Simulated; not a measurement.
# MgH2O (SMILES [OH][MgH]): energies and forces away from the minimum

One table from this session's results is given with a row withheld; the runs are named, their logs left out.

Program: an electronic-structure code, Gaussian basis. Level of theory: single points with forces in def2-TZVPP. These are calculated values, not measurements.

Levels: PBE-D4, r2SCAN-D4, PBE0-D4, wB97M-V, Hartree-Fock, MP2, CCSD, CCSD(T). Each coordinate is moved by a Gaussian draw of the width named (0.7 of it for atoms other than hydrogen): 0.12, 0.09, 0.09, 0.02 Å.

Correlated methods freeze the cores. The outer core shell of Li, Na, Mg and K is correlated.

6 further runs of the same task are left out: 6 set aside as unsound or not needed.

## Starting geometry

SMILES `[OH][MgH]`, 4 atoms, charge 0, spin multiplicity 1.

Atoms are counted from 1 here; the program's logs count them from 0.

Bond lengths: O1–Mg2 2.053 Å, O1–H3 0.911 Å, Mg2–H4 1.773 Å. Angles: Mg2–O1–H3 102.7°, O1–Mg2–H4 176.2°.

Coordinates:

```
O     0.0855   -1.1166    0.9199
Mg   -0.3398    0.5092   -0.2587
H     0.9021   -1.3790    0.6131
H    -0.5923    1.9260   -1.2946
```

The first run:

pre/in.yaml reads:

```yaml
crystal:
  periodic: [false, false, false]
  atoms:
    - {symbol: O, position_ang: [0.085500, -1.116600, 0.919900]}
    - {symbol: Mg, position_ang: [-0.339800, 0.509200, -0.258700]}
    - {symbol: H, position_ang: [0.902100, -1.379000, 0.613100]}
    - {symbol: H, position_ang: [-0.592300, 1.926000, -1.294600]}
basis:
  gaussian: {orbitals: def2-SVP}
hamiltonian: {xc: pbe, dispersion: d4}
relax: {f_tol: 0.03, max_steps: 250}
```

No record of the launch command was kept for these runs.

Among the steps run: A first relaxation in a small basis; Finding the minimum; The minimum at every level; Structure 1, width 0.12 Å; Structure 2, width 0.09 Å; Structure 3, width 0.09 Å; Structure 4, width 0.02 Å.

One of the session's tables, all rows but one given; the rest of the session is left out.

```
   method  RMS force component (eV/Å)  angle to CCSD(T) forces (°)  dipole (D)
   PBE-D4                       0.397                         21.7        0.78
r2SCAN-D4                       0.433                          1.8        0.89
  PBE0-D4                       0.459                          4.1        0.80
  wB97M-V                           ?                            ?           ?
  CCSD(T)                       0.473                    reference        0.85
```

Q: Estimate the row for wB97M-V from the others.

**Answer.** RMS force component (eV/Å): 0.496; angle to CCSD(T) forces (°): 3.1; dipole (D): 0.87. In the column «RMS force component (eV/Å)» it is the highest.

Timing: 58 timed runs behind this (inputs of 4 atoms) took 0.8 to 21 s of wall time each (median 2.2 s), on 2 threads (processor not recorded). Of these: PBE-D4/def2-TZVPP (11 runs), 0.8 to 1.1 s each; PBE0-D4/def2-TZVPP (11 runs), 0.95 to 1.2 s each; r2SCAN-D4/def2-TZVPP (11 runs), 1.9 to 2.3 s each; wB97M-V/def2-TZVPP (11 runs), 4 to 4.7 s each; PBE0-D4/def2-TZVP relaxation, 12 s; CCSD(T)/def2-TZVPP (11 runs), 2.5 to 21 s each. The times give a sense of scale, and aren't a controlled comparison. The program was a development build.
